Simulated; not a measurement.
**Redistribution: C5H12 + C2H4Cl2 → C4H9Cl + C3H7Cl**

Species: C5H12 (isopentane) `CCC(C)C`, singlet; C2H4Cl2 (1,1-dichloroethane) `CC(Cl)Cl`, singlet; C4H9Cl (2-chlorobutane) `CCC(C)Cl`, singlet; C3H7Cl `CC(C)Cl`, singlet. The partners trade CH3 for Cl; both sit on C, so the bond types are kept.

Shapes, held fixed at every level: PBE0-D4/def2-TZVP. Flexible molecules stand in one conformer, not always the lowest. Programs: an electronic-structure code. Electronic energies: no zero-point or thermal term.

```tsv
level	kind	ΔE (kJ/mol)	less CCSD(T)/CBS estimate
HF/def2-SVP	Hartree–Fock	-39.7	-10.0
SPW92/def2-TZVPP	LDA	-26.5	+3.2
PBE-D4/def2-TZVPP	GGA	-26.6	+3.1
r2SCAN0-D4/def2-TZVPP	global hybrid	-30.8	-1.1
wB97M-V/def2-TZVPP	range-separated hybrid	-29.2	+0.5
CCSD(T)/def2-SVP	coupled cluster or CI	-30.0	-0.3
CCSD(T)/CBS estimate	coupled cluster or CI	-29.7	0.0
```

The highest level, CCSD(T)/CBS estimate, gives ΔE = -29.7 kJ/mol; the levels span -39.7 to -26.5. The column of differences is taken from that level and isn't an error. No measured value is set beside it here. The CBS estimate extrapolates MP2 from def2-TZVPP and def2-QZVPP and adds CCSD(T) − MP2 in the triple-zeta set, cores frozen.

Timing: 23 of the runs behind this (inputs of 8 to 17 atoms) took 1.4 s to 3.4 min of wall time each (median 7 s), on 2 to 4 threads of various AMD EPYC and Arm Neoverse processors, plus one NVIDIA H100 GPU for 5 of the runs. The hosts and some GPUs were shared with other jobs. The program was a development build.
